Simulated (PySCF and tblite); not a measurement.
The numbers below are computed, except where a source is named.
System: C₃H₆O₂, numbered as in [CH3:1][CH2:2][C:3](=[O:4])[OH:5].

For the rotation about the C3–O5 bond (torsion C2–C3–O5–H from -180° to 0°, rising): electronic barrier 13.57 kcal/mol, zero-point change -1.07 kcal/mol, thermal and entropy terms at 200 K a further 0.09 kcal/mol (symmetry numbers apart). The minimum is Cs, the saddle C1. Level: PBE0/pcSseg-1 + D3(BJ) on B3LYP-D3(BJ)/def2-SVP stationary points, with GFN2-xTB thermal terms. Rates follow Eyring's equation with the number of equivalent paths and no tunnelling. Programs: tblite and PySCF.

Q: How many equivalent paths lead out of the minimum?

A: 2: the symmetry number of the minimum is 1, that of the saddle displaced along its mode 1, and the displaced saddle is chiral while the minimum is not, which doubles the count.

Q: Work out the rate at 200 K.

A: ΔG‡ = 12.59 kcal/mol; k_B T/h = 4.2×10¹² s⁻¹; exp(−ΔG‡/RT) = 1.7×10⁻¹⁴; times 2 gives k = 0.14 s⁻¹.

Timing: the calculation behind this (11 atoms in its input) needed 79 s (wall time) on one thread of Intel Xeon Platinum 8581C, with a peak memory of 0.55 GiB. The host was shared with other jobs.
